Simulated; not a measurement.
in.yaml

```yaml
crystal:
  periodic: [false, false, false]
  atoms:
    - {symbol: Ga, position_ang: [0.000000, 0.300000, 3.394200]}
    - {symbol: Na, position_ang: [0.000000, 0.000000, 3.394200]}
basis:
  gaussian: {orbitals: "6-31G*"}
total_charge: 1
magnetization: {spin_polarized: false, initial_magnetization: 3}
hamiltonian: {xc: hf, pseudopotentials: {relativity: none}}
output: {forces: true, orbitals: {seedname: orbitals}}
```

```sh
$ dft run in.yaml --threads 1 --pin off --events-out ev --progress --plain --max-ram 2393MiB
```

Problem. One thing in this input was set wrong on purpose, beside settings that are merely unusual. What is the gravest fault, and what does the program do?

Solution. Atoms on top of each other. How the run ends: converged.
```
503 factors; integrals over basis functions are off by at most 5.1e-5 eV
mean field evaluation 1: about -53546.5551 eV, gradient 1.9e2 eV
mean field evaluation 2: about -53547.9804 eV, gradient 2.0e2 eV
mean field evaluation 4: about -53602.3970 eV, gradient 2.0e1 eV
mean field evaluation 8: about -53603.2484 eV, gradient 4.5e-1 eV
mean field evaluation 16: about -53546.5549 eV, gradient 1.9e2 eV
mean field evaluation 32: about -53602.9633 eV, gradient 6.8e0 eV
mean field evaluation 64: about -53600.5257 eV, gradient 1.3e1 eV
mean field evaluation 96: about -53603.2498 eV, gradient 4.7e-2 eV
a density is far from that of the atoms, so the factors are made again for it
555 factors; integrals over basis functions are off by at most 1.7e-5 eV
mean field -53603.25053934 eV, -1969.8831237327 hartree, gradient 1.2e-5 eV, S^2 3.750000; 0 other end points of the search recorded, 0 dependent functions left out
the calculation of the forces begins
reference -53603.25053934 eV, -1969.8831237327 hartree; 22, 19 occupied and 32, 35 virtual orbitals, 555 factors
Total energy: -53603.25053934 eV, -1969.8831237327 hartree
Atom 0 at     0.000000     0.300000     3.394200 Å, force     0.000000 24439.105681     0.000000 eV/Å
Atom 1 at     0.000000     0.000000     3.394200 Å, force    -0.000000 -24439.105681    -0.000000 eV/Å
Dipole moment:     0.000000    -0.644570     0.000000 e Å
```

Cost: the run behind this (2 atoms in its input) took 2.4 s on one thread of Arm Neoverse V2. The host was shared, and the program was a development build.
